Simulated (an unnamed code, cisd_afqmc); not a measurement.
Species: O₂, charge 0, triplet. O2 (SMILES O=O, triplet).
B3LYP-D3(BJ)/def2-TZVP minimum from the unnamed code:
```xyz
2

O      0.0000     0.0000    -0.6021
O      0.0000     0.0000     0.6021
```
Charge 0, spin multiplicity 3.

Atomisation energy term by term, kcal/mol (programs: unnamed code, cisd_afqmc). UHF or UKS for unpaired electrons; spin-orbit terms are left out. Correlated methods leave the cores frozen. Rows without X2C or -DK are non-relativistic. AFQMC is phaseless with a CISD trial state; ± is one standard error, without the phaseless bias. Outlying blocks are dropped, and bars are widened where a walk drifts. Over all cases where full CI ran beside it in this data, AFQMC minus full CI had a median of +0.1 mEh and passed +0.4 mEh in a tenth of the cases. CBS(X,Y): correlation extrapolated as X^-3, Hartree-Fock from the larger set (Q,5: extrapolated as (X+1)exp(-9√X)). A bracket is a step between two methods taken in the basis named. '+ core + X2C': CCSD(T) terms for core correlation (cc-pwCVTZ) and scalar relativity (cc-pVTZ-DK). The UHF reference of O2 (O=O, triplet) is spin-contaminated (<S^2> up to 0.05 over the pure value in the sets run).

```csv
term,basis,kcal/mol
Hartree-Fock,"CBS(cc-pVQZ,cc-pV5Z)",33.64
CCSD correlation,"CBS(cc-pVQZ,cc-pV5Z)",77.73
(T),"CBS(cc-pVQZ,cc-pV5Z)",8.33
CCSDT(Q) - CCSD(T),cc-pVTZ,0.69
CCSDTQ - CCSDT(Q),cc-pVDZ,-0.12
core correlation,cc-pwCVTZ,0.36
scalar relativity,"X2C, cc-pVTZ-DK",-0.18
minus zero-point energy,"B3LYP-D3(BJ)/def2-TZVP, harmonic",-2.34
sum: D0,,118.1
```

The step beyond CCSD(T) by other levels: CCSDTQ in cc-pVDZ 0.96; AFQMC/CISD in cc-pVDZ 0.26 ± 0.30; CCSDT(Q) in cc-pVDZ 1.08; AFQMC/CISD in cc-pVTZ -0.22 ± 0.26 kcal/mol.
